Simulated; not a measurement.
Basis-set extrapolation for `C#CC(=O)OC` (PBE0-D4/def2-TZVP geometry, frozen core, the Gaussian-basis code of the program). Multiplicity 1, RHF reference.

```
                      def2-TZVPP   def2-QZVPP
                 HF  -303.581236  -303.594517
    MP2 correlation    -1.083150    -1.160509
CCSD(T) correlation    -1.151781      not run
```

Energies in hartree. Use E(X) = E(∞) + A·exp(−7.88·√X) for Hartree–Fock and E(X) = E(∞) + B·X^(−2.97) for correlation, with X = 3 and 4, and add CCSD(T) minus MP2 of the smaller set to the MP2 limit.

Problem. What is the CCSD(T) energy at the basis-set limit?

Solution. HF limit: -303.594517 + (-0.013281) × 0.13774 = -303.59635. MP2 limit: -1.160509 + (-0.077359) × 0.74074 = -1.21781. Higher-order term: -1.151781 − (-1.083150) = -0.06863. Total: -304.88279 hartree, 4.08 eV below CCSD(T)/def2-TZVPP.

Wall times of runs on this molecule (10 atoms): PBE0-D4/def2-TZVPP single point, 1.3 s; PBE0-D4/def2-TZVP vibrational analysis, 74 s. They ran on 4 threads of Intel Xeon Platinum 8488C. The hosts were shared, so the times are rough. The program was a development build.
